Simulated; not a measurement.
`CC1(Cl)C=C1` and `CC1(F)C=C1` differ in one atom or group.

PBE0-D4/def2-TZVP geometries, multiplicity 1.

```csv
property,`CC1(Cl)C=C1`
"ideal-gas entropy at 298 K and 1 bar (rigid rotor, harmonic PBE0-D4/def2-TZVP) / J/(mol·K)",309
size of the dipole moment (PBE/def2-TZVPP) / D,2.53
HOMO energy (ωB97M-V/def2-TZVPP) / eV,-9.97
LUMO energy (ωB97M-V/def2-TZVPP) / eV,1.72
HOMO energy (PBE/def2-TZVPP) / eV,-6.41
HOMO–LUMO gap (ωB97M-V/def2-TZVPP) / eV,11.69
```

Task: What does the change do to each property? (Estimate.)

Result: The calculation gave: 
| property | `CC1(F)C=C1` | shift |
| --- | --- | --- |
| ideal-gas entropy at 298 K and 1 bar (rigid rotor, harmonic PBE0-D4/def2-TZVP) / J/(mol·K) | 297 | -12 |
| size of the dipole moment (PBE/def2-TZVPP) / D | 2.04 | -0.49 |
| HOMO energy (ωB97M-V/def2-TZVPP) / eV | -10.37 | -0.40 |
| LUMO energy (ωB97M-V/def2-TZVPP) / eV | 1.91 | 0.19 |
| HOMO energy (PBE/def2-TZVPP) / eV | -6.63 | -0.22 |
| HOMO–LUMO gap (ωB97M-V/def2-TZVPP) / eV | 12.28 | 0.59 |

With PBE0 the HOMO falls by 0.35 eV and the LUMO rises by 0.20 eV, so the gap widens by about 0.55 eV. PBE moves the HOMO by -0.22 eV and ωB97M-V by -0.40 eV. Dipoles are sizes alone; their direction can turn.

Positive LUMOs are unbound, so they and the gaps depend on the basis.

Wall times of runs on species here (10 atoms): PBE0-D4/def2-TZVPP single point (2 runs), 3 to 4 s each; B97M-V/def2-TZVPP single point (2 runs), 6 to 14 s each; PBE0-D4/def2-TZVP relaxation (2 runs), 21 to 30 s each; PBE0-D4/def2-TZVP vibrational analysis (2 runs), 2.4 to 3.4 min each. They ran on 2 to 4 threads of Arm Neoverse V1 or virtual AMD Turin. The hosts were shared, so the times are rough. The program was a development build.
